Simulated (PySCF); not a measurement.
The isolated species 2-pentanol, `CCC[C@@H](C)O` is ionised with synchrotron light (hν = 2800.0 eV). Calculated photoelectron kinetic energies of its computed core levels, recoil neglected:

```csv
line,kinetic energy (eV)
1,2509.74
2,2509.70
3,2509.61
4,2509.40
5,2508.05
6,2261.54
```

Computed, not measured: delta-SCF UKS SCAN, pcX-2 on the ionised atom, pcseg-1 elsewhere, spin-free X2C (PySCF 2.14.0).

Q: Which element, shell and site does each line come from? Numbering: `[CH3:1][CH2:2][CH2:3][C@@H:4]([CH3:5])[OH:6]`.

A: Against the vacuum level, binding energy = hν − kinetic energy.

| line | binding energy (eV) | level | atoms | environment |
| --- | --- | --- | --- | --- |
| 1 | 290.26 | C 1s | C2 | chain CH2 carbon |
| 2 | 290.30 | C 1s | C3 | chain CH2 carbon |
| 3 | 290.39 | C 1s | C1 | methyl carbon |
| 4 | 290.60 | C 1s | C5 | methyl carbon |
| 5 | 291.95 | C 1s | C4 | carbinol carbon (C–OH) |
| 6 | 538.46 | O 1s | O6 | alcohol oxygen |

Q: Where does line 3 move with hν = 800.0 eV?

A: To 800.0 − 290.39 = 509.61 eV; every photoline shifts by the change in photon energy, -2000.0 eV.

Lowest listed C 1s: C2, bonded to 2 C and 2 H. Highest, 1.69 eV above it: C4, bonded to O, 2 C and H. The widest gap between neighbouring values is 1.35 eV, between 290.60 and 291.95 eV. The values 290.26 and 290.30 eV lie too close for their order to be trusted.

Q: What is the longest wavelength that can ionise C 1s of C5 vertically?

A: λ = hc/E = 12398.42 eV Å / 290.60 eV = 42.665 Å.

Other core shells, valence and Auger electrons aren't listed. Isolated species at its PBE0-D3(BJ)/def2-SVP geometry (one conformer only).

Hardware: x86-64 server, one thread, no GPU (shared host). Cost: 66 s wall.

Shape of the structure used: `[CH3:1][CH2:2][CH2:3][C@@H:4]([CH3:5])[OH:6]`: C1–C2–C3–C4 180°, C2–C3–C4–C5 178°, H–O6–C4–C3 176°.
